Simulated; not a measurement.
Input file:

```yaml
crystal:
  periodic: [false, false, false]
  atoms:
    - { symbol: C, position_ang: [-0.54189, 0.57641, -0.46772] }
    - { symbol: C, position_ang: [0.30817, -0.6076, -0.01936] }
    - { symbol: O, position_ang: [1.19881, -0.27648, 1.0206] }
    - { symbol: H, position_ang: [-1.17505, 0.28581, -1.30149] }
    - { symbol: H, position_ang: [0.09764, 1.39862, -0.78021] }
    - { symbol: H, position_ang: [-1.17696, 0.92071, 0.34771] }
    - { symbol: H, position_ang: [0.9405, -0.95268, -0.84035] }
    - { symbol: H, position_ang: [-0.3443, -1.43864, 0.28817] }
    - { symbol: H, position_ang: [0.69309, 0.09386, 1.75264] }
magnetization:
  spin_polarized: true
basis:
  gaussian: { orbitals: def2-SVP }
hamiltonian:
  xc: pbe
  dispersion: d4
relax:
  f_tol: 0.02
  max_steps: 50
```

Launched with:

```bash
$ dft run input.yaml --threads 2 --pin off --max-ram 3072MiB --backend cpu --events-out ev --progress --plain --runs-dir out
```

Hardware: 2 threads of Arm Neoverse V1, on a shared host.

Task: Roughly how long does this run take, and how much memory?

Result: 6.8 s, with a peak of 0.13 GiB, for 4 ionic steps.
